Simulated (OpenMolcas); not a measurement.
# triplet MgH2: a chain of runs

We compute the energy (ROHF/STO-3G), then the energy (CASSCF(6,6)/STO-3G), then the energy (CASPT2(6,6)/STO-3G), then a single-point energy, then the energy (SC-NEVPT2(6,6)/STO-3G), then a single-point energy, then a single-point energy (MC-PDFT[tPBE](6,6)/STO-3G) of triplet MgH2. 

The results are computed with OpenMolcas 26.06.

## (1) The structure to begin with

MgH2: 3 atoms, total charge 0, spin state triplet. As SMILES of the parent species, `[MgH2]`. The shape comes from GFN2-xTB, which is rough for such elements, and wasn't checked as a minimum. That shape belongs to the parent species and isn't relaxed for this state.

Bond lengths: Mg1–H2 1.627 Å, Mg1–H3 1.627 Å. Angles: H2–Mg1–H3 180.0°.

## (2) The energy at ROHF/STO-3G (run 1)

Contents of step1.input:

```
* H2Mg Hartree-Fock

&GATEWAY
 BASLIB=$CurrDir
 COORD
 3
 angstrom
 Mg       0.000080       0.000010       0.000030
 H        0.613740       1.424960       0.489330
 H       -0.613810      -1.424970      -0.489360
 BASIS=STO-3G
 GROUP=NoSym

&SEWARD

&SCF
 UHF
 SPIN=3
 PRORBITALS=1 1

&RASSCF
 FILEORB=$Project.UnaOrb
 SPIN=3
 NACTEL=2 0 0
 INACTIVE=6
 RAS2=2
 OUTORBITALS=Canonical
 ORBLISTING=Nothing
```

The basis set STO-3G is read from a file made from the Basis Set Exchange's data (not shown).

Started as:

```console
$ export MOLCAS_MEM=1860
$ pymolcas step1.input > step1.log
```

Standard output:

```text
--- Start Module: gateway ---
[...]
--- Stop Module: gateway /rc=_RC_ALL_IS_WELL_ ---
[...]
      Basis functions           11
[...]
--- Start Module: scf ---
[...]
       Convergence after  12 Iterations
[...]
::    Total SCF energy                               -197.8964766853
[...]
      Total spin, S                                     1.0000203399
[...]
--- Stop Module: scf /rc=_RC_ALL_IS_WELL_ ---
--- Start Module: rasscf ---
[...]
      Number of active orbitals                  2
[...]
      Spin quantum number                      1.0
[...]
      Active orbitals                            2
[...]
      Number of CSFs                             1
[...]
      Number of root(s) required                 1
[...]
      Convergence after  4 iterations
[...]
      printout of CI-coefficients larger than  0.05 for root  1
      energy=    -197.896418
      conf/sym  11     Coeff  Weight
             1  uu   1.00000 1.00000
      Natural orbitals and occupation numbers for root  1
      sym 1:   1.000000   1.000000
      ************************************************************************************************************************
      *                                                    Final results                                                     *
[...]
::    RASSCF root number  1 Total energy:   -197.89641823
[...]
      Total electronic charge=   14.000000
      Total            charge=   -0.000000
[...]
      Dipole Moment (debye):
      Origin of the operator (angstrom)=    0.0001    0.0000    0.0000
                   X= -2.2698E-03               Y= -4.4077E-03               Z= -1.6499E-03           Total=  5.2251E-03
      Quadrupole Moment (debye*angstrom):
[...]
--- Stop Module: rasscf /rc=_RC_ALL_IS_WELL_ ---
[...]
```

Wall time 1.9 s (1 thread of Arm Neoverse V2, shared host); peak memory 0.37 GiB.

## (3) A single-point energy at CASSCF(6,6)/STO-3G (run 2)

Contents of step2.input:

```
>>> EXPORT MOLCAS_PRINT=2

&GATEWAY
 BasLib
 $CurrDir
 Coord
 3
 angstrom
 Mg       0.000080       0.000010       0.000030
 H        0.613740       1.424960       0.489330
 H       -0.613810      -1.424970      -0.489360
 Basis
 STO-3G
 Group
 NoSym

&SEWARD

&RASSCF
 FileOrb
 $CurrDir/step1.RasOrb
 Alter
 1
 1 5 11
 Spin
 3
 Nactel
 6 0 0
 Inactive
 4
 Ras2
 6
 OrbListing
 Nothing
 OrbAppear
 Compact
```

The basis set STO-3G is read from a file made from the Basis Set Exchange's data (not shown).

Started as:

```console
$ export MOLCAS_MEM=1860
$ pymolcas step2.input > step2.log
```

Standard output:

```text
--- Start Module: gateway ---
[...]
--- Stop Module: gateway /rc=_RC_ALL_IS_WELL_ ---
--- Start Module: seward ---
[...]
      Basis functions           11
--- Stop Module: seward /rc=_RC_ALL_IS_WELL_ ---
--- Start Module: rasscf ---
[...]
      Number of active orbitals                  6
[...]
      Spin quantum number                      1.0
[...]
      Active orbitals                            6
[...]
      Number of CSFs                           189
[...]
      Number of root(s) required                 1
[...]
 ###    WARNING: Large orbital rotation.                                     ###
 ###############################################################################
      Molecular orbital   5 of symmetry 1 MO space 2  weight is    0.248909
[...]
 ###    WARNING: Large orbital rotation.                                     ###
 ###############################################################################
      Molecular orbital  11 of symmetry 1 MO space 3  weight is    0.180199
[...]
      Convergence after 22 iterations
[...]
      printout of CI-coefficients larger than  0.05 for root  1
      energy=    -197.932464
      conf/sym  111111     Coeff  Weight
             1  22uu00  -0.97407 0.94881
             6  2u200u   0.18773 0.03524
            31  2uu020  -0.08269 0.00684
            57  2u020u  -0.06181 0.00382
            74  20uu20   0.05742 0.00330
      Natural orbitals and occupation numbers for root  1
      sym 1:   1.999225   1.944526   1.031527   0.961747   0.020400   0.042576
      ************************************************************************************************************************
      *                                                    Final results                                                     *
[...]
::    RASSCF root number  1 Total energy:   -197.93246445
[...]
      Total electronic charge=   14.000000
      Total            charge=   -0.000000
[...]
      Dipole Moment (debye):
      Origin of the operator (angstrom)=    0.0001    0.0000    0.0000
                   X= -8.2600E-04               Y= -1.5088E-03               Z= -5.8278E-04           Total=  1.8162E-03
      Quadrupole Moment (debye*angstrom):
[...]
--- Stop Module: rasscf /rc=_RC_ALL_IS_WELL_ ---
[...]
```

Wall time 1.9 s (1 thread of Arm Neoverse V2, shared host); peak memory 0.37 GiB.

## (4) A single-point energy at CASPT2(6,6)/STO-3G (run 3)

Contents of step3.input:

```
&gateway
baslib=$CurrDir
coord
3
angstrom
Mg       0.000080       0.000010       0.000030
H        0.613740       1.424960       0.489330
H       -0.613810      -1.424970      -0.489360
basis=STO-3G
group=NoSym
&seward
&rasscf
fileorb=$CurrDir/step2.RasOrb
spin=3
nactel=6 0 0
inactive=4
ras2=6
orblisting=Nothing
orbappear=Compact
&caspt2
ipea=0.25
imaginary=0.1
frozen=1
```

The basis set STO-3G is read from a file made from the Basis Set Exchange's data (not shown).

Started as:

```console
$ export MOLCAS_MEM=1860
$ pymolcas step3.input > step3.log
```

Standard output:

```text
--- Start Module: gateway ---

                                              &GATEWAY

                       available to each process: 1.9 GB of memory, 1 thread

 Basis Set     1 Label: MG.STO-3G
 Basis set is read from library:.
 basistype.tbl is not found

 Basis Set     2 Label: H.STO-3G
 Basis set is read from library:.
 basistype.tbl is not found

++    Symmetry information:
      ---------------------

                    Character Table for C1

                             E
                    a        1  x, y, xy, Rz, z, xz, Ry, yz, Rx, I
--

++    Basis set information:
      ----------------------

      Basis set label: MG.STO-3G.........

      Electronic valence basis set:
      ------------------
      Associated Effective Charge  12.000000 au
      Associated Actual Charge     12.000000 au
      Nuclear Model: Point charge

      Shell  nPrim  nBasis  Cartesian Spherical Contaminant
         s       9       3        X
         p       6       2        X

      Basis set label: H.STO-3G.........

[... 91 lines left out ...]
      Nuclear repulsion energy =    7.96919711
[... 76 lines left out ...]
      Convergence after  4 iterations
[... 10 lines left out ...]
      printout of CI-coefficients larger than  0.05 for root  1
[... 1 line left out ...]
      conf/sym  111111     Coeff  Weight
[... 10 lines left out ...]
      *                                                    Final results                                                     *
[... 6 lines left out ...]
      RASSCF energy for state  1                   -197.93246445
[... 12 lines left out ...]
::    RASSCF root number  1 Total energy:   -197.93246445
[... 29 lines left out ...]
      Dipole Moment (debye):
[... 28 lines left out ...]
      Spin density orbitals for root   1 are written to the SPDORB.1 file
[... 52 lines left out ...]
      Imaginary shift                            0.10
[... 3 lines left out ...]
--------------------------------------------------------------------------------
 Estimated memory requirements:
  POLY3 :                   263366
  RHS:                      274932
  SIGMA :                   252592
  PRPCTL:                        0
 Available workspace:    232486745

++ CASPT2 computation for group   1

********************************************************************************
 Multi-State initialization phase begins for group   1
--------------------------------------------------------------------------------
********************************************************************************
 Compute H0 matrices for state    1
--------------------------------------------------------------------------------
--------------------------------------------------------------------------------
 H0 matrices have been computed.

********************************************************************************
  CASPT2 EQUATION SOLUTION
--------------------------------------------------------------------------------
 Invalid disk address                    -8
 I/O error in DaFile_checkarg
 Unit =                    45

--- Stop Module: caspt2 /rc=-6 ---

.########################.
.# Non-zero return code #.
.########################.

    Timing: Wall=1.29 User=1.06 System=0.22
```

It took 1.5 s on 1 thread of Arm Neoverse V2, shared host; peak memory 0.37 GiB.

The program stopped with an error.

(Part 1 of 2 ends here.)
